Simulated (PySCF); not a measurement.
C$_{4}$H$_{3}$S, charge +1, singlet, geometry from GFN2-xTB of the parent state (a state made from the parent by changing its charge).

Here is a job for PySCF.
```python
from pyscf import gto, scf

mol = gto.M(
    atom='''
S    -0.00537468   -0.04815724    1.21841919
C     0.01986202    1.30772605   -0.16320033
C    -0.01696070   -1.17565525   -0.08708173
C     0.01720962    0.81295480   -1.37105401
C    -0.00405720   -0.62093181   -1.32562868
H     0.03299419    2.30566269    0.24093354
H    -0.03341327   -2.22952851    0.16092592
H    -0.00990838   -1.25018105   -2.21477794
''',
    basis='3-21g',
    charge=1,
    verbose=3,
)

mf = scf.RHF(mol)
mf.kernel()
```

Question: What does this run give for the HOMO energy, total energy, number of basis functions?

Answer: 
| Property | Result |
|---|---|
| HOMO energy | -15.34 eV |
| total energy | -547.4193 Eh |
| number of basis functions | 55 |
